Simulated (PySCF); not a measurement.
Structure problem from calculated spectra and properties.

Elements present: C, H and S. Monoisotopic mass: 105.9911 u.

| Item | Value |
| --- | --- |
| 13C NMR | chemical shifts (computed TMS as zero) by class: 274.3 (1 C), 48.2 (1 C), 39.4 (1 C) ppm [GIAO PBE0/pcSseg-1] |
| Dipole | 1.85 D [PBE0/def2-SVPD] |
| 1H NMR | chemical shifts (computed TMS as zero) by class: 3.85 (2 H), 3.29 (3 H), 2.23 (1 H) ppm [GIAO PBE0/pcSseg-1] |
| Rotational structure | rotational constants A, B, C: 5.345, 1.828, 1.541 GHz [GFN2-xTB] |
| UV, strongest line | among the 6 lowest singlet transitions: S4 at 5.63 eV (220 nm, f = 0.145) [TDDFT PBE0/def2-SVPD] |
| NMR, other nuclei | isotropic shieldings of nuclei other than C and H, by class: -504 (1 S), 520 (1 S) ppm [GIAO PBE0/pcSseg-1] |

The electronic properties come from PySCF, for the isolated species, density fitting. Levels stand in brackets. The structure is a single GFN2-xTB conformer in the gas phase; no vibrational or solvent corrections. NMR values are class means; diastereotopic atoms form classes of their own.

Q: Which formula fits the mass and the elements?

A: C3H6S2 (calculated 105.9911). No other formula that holds each of these elements comes within 0.0003 u with a fitting electron parity and a possible valence count.

Q: What is the compound? Reason from the data.

A: Numbering: `[CH3:1][C:2](=[S:3])[CH2:4][SH:5]`. Its formula, C3H6S2, gives 1 degree of unsaturation: 0 rings and 1 π bond in the structure found. 3 carbons fall into 3 classes; from least to most shielded: thiocarbonyl carbon [C2] (274.3 ppm), sp3 carbon bound to sulfur [C4] (48.2 ppm), methyl carbon [C1] (39.4 ppm). Hydrogen classes from least to most shielded: 2 H on an sp3 carbon bound to sulfur, C4 (3.85 ppm, a mean of values up to 0.6 ppm apart in this geometry), 3 H on a methyl carbon, C1 (3.29 ppm, a mean of values up to 1.5 ppm apart in this geometry), 1 H on a thiol sulfur, S5 (2.23 ppm). The other shieldings belong to: -504 ppm, thiocarbonyl sulfur [S3]; 520 ppm, thiol sulfur [S5]. The optimised geometry has point group C1 and is an asymmetric top. Structure: `CC(=S)CS`. Computed isomers that give other values at the same levels: `C1CSCS1` (13C chemical shifts (computed TMS as zero) by class: 43.8 (2 C), 43.5 (1 C) ppm). The assignments are read from this structure; whether some other isomer fits the data as well wasn't checked.

The values belong to the conformer `[CH3:1][C:2](=[S:3])[CH2:4][SH:5]`: C1–C2–C4–S5 72°, H–S5–C4–C2 60°.

Wall-clock times with 11 atoms in the input: PBE0/pcSseg-1 NMR shielding (2 runs), 10 s each; TDDFT PBE0/def2-SVPD, 13 s. They ran on one thread of Arm Neoverse V2 (where recorded). This isn't a like-for-like benchmark. Some hosts were shared, so the times are rough.
